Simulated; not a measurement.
**Nudged elastic band run: BH7Si**

Input file:

```yaml
crystal:
  periodic: [false, false, false]
  atoms:
    - { symbol: B, position_ang: [-0.094063, -0.061554, 0.308312] }
    - { symbol: H, position_ang: [0.561042, 0.731276, 0.913002] }
    - { symbol: H, position_ang: [0.588472, -0.697975, -0.469968] }
    - { symbol: H, position_ang: [-1.139667, 0.24694, -0.176222] }
    - { symbol: Si, position_ang: [0.189971, -2.199918, 0.827722] }
    - { symbol: H, position_ang: [-0.381009, -2.875094, -0.348921] }
    - { symbol: H, position_ang: [1.654003, -2.286654, 0.950291] }
    - { symbol: H, position_ang: [-0.398139, -2.833855, 2.036865] }
    - { symbol: H, position_ang: [-0.504908, -0.812965, 1.288718] }
basis:
  gaussian: { orbitals: def2-TZVP }
hamiltonian:
  xc: b3lyp
  dispersion: d4
neb:
  order_check: false
  images: 7
  f_tol: 0.05
  max_iterations: 60
  final_atoms:
    - { symbol: B, position_ang: [-0.11238066, -0.37038341, 0.18135007] }
    - { symbol: H, position_ang: [0.14718792, 0.65102431, 0.9990086] }
    - { symbol: H, position_ang: [0.69144551, -0.0704409, -0.6464178] }
    - { symbol: H, position_ang: [-1.2694236, -0.12147949, 0.0363465] }
    - { symbol: Si, position_ang: [0.13929058, -2.3040437, 0.75715407] }
    - { symbol: H, position_ang: [-0.29731356, -3.12915657, -0.3944264] }
    - { symbol: H, position_ang: [1.55054667, -2.64793628, 1.0647507] }
    - { symbol: H, position_ang: [-0.67931328, -2.68319635, 1.93661576] }
    - { symbol: H, position_ang: [0.30566241, -0.11418661, 1.39541748] }
  initial_path:
    images:
      - { positions_ang: [[-0.094063, -0.061554, 0.308312], [0.561042, 0.731276, 0.913002], [0.588472, -0.697975, -0.469968], [-1.139667, 0.24694, -0.176222], [0.189971, -2.199918, 0.827722], [-0.381009, -2.875094, -0.348921], [1.654003, -2.286654, 0.950291], [-0.398139, -2.833855, 2.036865], [-0.504908, -0.812965, 1.288718]] }
      - { positions_ang: [[-0.08750061, -0.04991844, 0.22625158], [0.41196333, 0.55193498, 1.06461519], [0.67855001, -0.5182314, -0.51180948], [-1.13213928, 0.16686173, -0.28017896], [0.17737134, -2.18190549, 0.80208371], [-0.44303033, -2.91255305, -0.29488665], [1.62709654, -2.34444879, 0.88755734], [-0.38949949, -2.67888582, 2.05088991], [-0.36710951, -0.82265273, 1.38527636]] }
      - { positions_ang: [[-0.08093822, -0.03828289, 0.14419115], [0.26288467, 0.37259395, 1.21622838], [0.76862803, -0.3384878, -0.55365095], [-1.12461155, 0.08678347, -0.38413591], [0.16477168, -2.16389297, 0.77644541], [-0.50505166, -2.9500121, -0.2408523], [1.60019007, -2.40224357, 0.82482368], [-0.38085998, -2.52391663, 2.06491482], [-0.22931103, -0.83234047, 1.48183472]] }
      - { positions_ang: [[-0.07437584, -0.02664733, 0.06213073], [0.113806, 0.19325293, 1.36784158], [0.85870604, -0.1587442, -0.59549243], [-1.11708383, 0.0067052, -0.48809287], [0.15217202, -2.14588046, 0.75080712], [-0.567073, -2.98747115, -0.18681796], [1.57328361, -2.46003836, 0.76209002], [-0.37222047, -2.36894745, 2.07893973], [-0.09151254, -0.8420282, 1.57839308]] }
      - { positions_ang: [[-0.06781345, -0.01501177, -0.01992969], [-0.03527266, 0.01391191, 1.51945477], [0.94878405, 0.0209994, -0.63733391], [-1.1095561, -0.07337306, -0.59204983], [0.13957236, -2.12786794, 0.72516882], [-0.62909433, -3.02493019, -0.13278361], [1.54637715, -2.51783314, 0.69935636], [-0.36358096, -2.21397827, 2.09296464], [0.04628594, -0.85171593, 1.67495144]] }
      - { positions_ang: [[-0.07895525, -0.10385468, 0.03039025], [0.01034248, 0.17319001, 1.38934323], [0.88444942, -0.00186067, -0.63960488], [-1.14952298, -0.08539967, -0.43495075], [0.13950191, -2.17191188, 0.73316514], [-0.54614914, -3.05098679, -0.19819431], [1.54741953, -2.55035893, 0.79070495], [-0.44251404, -2.33128279, 2.05387742], [0.11113006, -0.6673336, 1.60506795]] }
      - { positions_ang: [[-0.09009705, -0.19269759, 0.08071019], [0.05595763, 0.33246811, 1.25923169], [0.82011478, -0.02472075, -0.64187586], [-1.18948985, -0.09742628, -0.27785166], [0.13943147, -2.21595582, 0.74116145], [-0.46320394, -3.07704338, -0.263605], [1.54846191, -2.58288471, 0.88205353], [-0.52144712, -2.44858731, 2.0147902], [0.17597418, -0.48295127, 1.53518446]] }
      - { positions_ang: [[-0.10123886, -0.2815405, 0.13103013], [0.10157277, 0.49174621, 1.12912015], [0.75578014, -0.04758082, -0.64414683], [-1.22945672, -0.10945288, -0.12075258], [0.13936102, -2.25999976, 0.74915776], [-0.38025875, -3.10309997, -0.3290157], [1.54950429, -2.6154105, 0.97340212], [-0.6003802, -2.56589183, 1.97570298], [0.24081829, -0.29856894, 1.46530097]] }
      - { positions_ang: [[-0.11238066, -0.37038341, 0.18135007], [0.14718792, 0.65102431, 0.9990086], [0.69144551, -0.0704409, -0.6464178], [-1.2694236, -0.12147949, 0.0363465], [0.13929058, -2.3040437, 0.75715407], [-0.29731356, -3.12915657, -0.3944264], [1.55054667, -2.64793628, 1.0647507], [-0.67931328, -2.68319635, 1.93661576], [0.30566241, -0.11418661, 1.39541748]] }
```

Run as:

```bash
$ dft run input.yaml --threads 4 --pin off --max-ram 5120MiB --backend cpu --events-out ev --progress --plain --runs-dir out
```

Output, in part (warnings, iteration lines, the closing report on the highest movable image, with atoms numbered from 0):

```
NEB end point (image 0): max|allowed force component| = 2.585e-2 eV/Å (the criterion of neb.relax_end_points is 1.000e-2)
NEB end point (image 8): max|allowed force component| = 2.850e-2 eV/Å (the criterion of neb.relax_end_points is 1.000e-2)
NEB iter   1: max|band force component| = 3.273e0 eV/Å  barrier→ = 3.6725 eV  barrier← = 3.2495 eV  Δτ_max = 0.2000 Å  (221 SCF iters)
NEB iter   2: max|band force component| = 2.536e0 eV/Å  barrier→ = 2.3019 eV  barrier← = 1.8789 eV  Δτ_max = 0.2000 Å  (186 SCF iters)
NEB iter   3: max|band force component| = 2.715e0 eV/Å  barrier→ = 1.4082 eV  barrier← = 0.9853 eV  Δτ_max = 0.0991 Å  (199 SCF iters)
NEB iter   4: max|band force component| = 2.731e0 eV/Å  barrier→ = 1.0947 eV  barrier← = 0.6718 eV  Δτ_max = 0.1996 Å  (190 SCF iters)
NEB iter   5: max|band force component| = 3.800e0 eV/Å  barrier→ = 0.8588 eV  barrier← = 0.4358 eV  Δτ_max = 0.1005 Å  (196 SCF iters)
NEB iter   6: max|band force component| = 9.700e-1 eV/Å  barrier→ = 0.5314 eV  barrier← = 0.1084 eV  Δτ_max = 0.1945 Å  (187 SCF iters)
NEB iter   7: max|band force component| = 3.432e-1 eV/Å  barrier→ = 0.5170 eV  barrier← = 0.0940 eV  CI = image 5  Δτ_max = 0.1001 Å  (190 SCF iters)
NEB iter   8: max|band force component| = 3.085e-1 eV/Å  barrier→ = 0.5063 eV  barrier← = 0.0833 eV  CI = image 5  Δτ_max = 0.1985 Å  (184 SCF iters)
NEB iter   9: max|band force component| = 4.164e-1 eV/Å  barrier→ = 0.4743 eV  barrier← = 0.0513 eV  CI = image 5  Δτ_max = 0.0998 Å  (179 SCF iters)
NEB iter  10: max|band force component| = 3.122e-1 eV/Å  barrier→ = 0.4596 eV  barrier← = 0.0366 eV  CI = image 5  Δτ_max = 0.1989 Å  (185 SCF iters)
NEB iter  11: max|band force component| = 1.626e-1 eV/Å  barrier→ = 0.4489 eV  barrier← = 0.0259 eV  CI = image 5  Δτ_max = 0.0604 Å  (182 SCF iters)
NEB iter  12: max|band force component| = 1.521e-1 eV/Å  barrier→ = 0.4475 eV  barrier← = 0.0245 eV  CI = image 5  Δτ_max = 0.0458 Å  (190 SCF iters)
NEB iter  13: max|band force component| = 7.183e-2 eV/Å  barrier→ = 0.4469 eV  barrier← = 0.0240 eV  CI = image 5  Δτ_max = 0.0249 Å  (189 SCF iters)
NEB iter  14: max|band force component| = 1.350e-2 eV/Å  barrier→ = 0.4469 eV  barrier← = 0.0239 eV  CI = image 5  Δτ_max = 0.0000 Å  (352 SCF iters)
Total energy: -8668.00607283 eV, -318.5433477911 hartree
Atom 0 at    -0.118622    -0.288282     0.220089 Å, force    -0.013520     0.001673     0.009283 eV/Å
Atom 1 at     0.146119     0.649367     1.030833 Å, force     0.006048    -0.000626    -0.004801 eV/Å
Atom 2 at     0.675272    -0.103319    -0.647410 Å, force     0.002810     0.001270    -0.001023 eV/Å
Atom 3 at    -1.299604    -0.184373     0.107447 Å, force     0.001103    -0.000271    -0.005042 eV/Å
Atom 4 at     0.150519    -2.257634     0.746483 Å, force     0.001813    -0.000751    -0.000358 eV/Å
Atom 5 at    -0.284835    -3.007004    -0.453016 Å, force    -0.000090    -0.000481    -0.002026 eV/Å
Atom 6 at     1.561151    -2.606978     1.040205 Å, force     0.000548     0.000498     0.000487 eV/Å
Atom 7 at    -0.680367    -2.679519     1.899576 Å, force    -0.000734    -0.002110     0.001539 eV/Å
Atom 8 at     0.326070    -0.312057     1.385592 Å, force     0.002022     0.000798     0.001941 eV/Å
Dipole moment:     0.083239     0.078738     0.228973 e Å
```

It converged. A vibrational analysis at the climbing image gives one clearly imaginary mode, 704i cm⁻¹: a first-order saddle point. The orbitals stay closed-shell, which can raise the energy where a bond breaks towards radicals; this wasn't checked here.

Final band (atoms are numbered from 1 in the order of the input):

```
image  path coordinate (Å)  energy (eV)  Si5–H9 (Å)
    0                 0.00         0.00        1.62
    1                 0.40         0.01        1.61
    2                 0.80         0.04        1.60
    3                 1.20         0.06        1.59
    4                 1.60         0.21        1.73
    5                 2.00         0.45        2.06
    6                 2.09         0.44        2.14
    7                 2.19         0.43        2.22
    8                 2.28         0.42        2.29
```

Run time: 71 s on 4 threads of Intel(R) Xeon(R) Platinum 8488C (Sapphire Rapids) (shared host), peak memory 0.2 GiB.
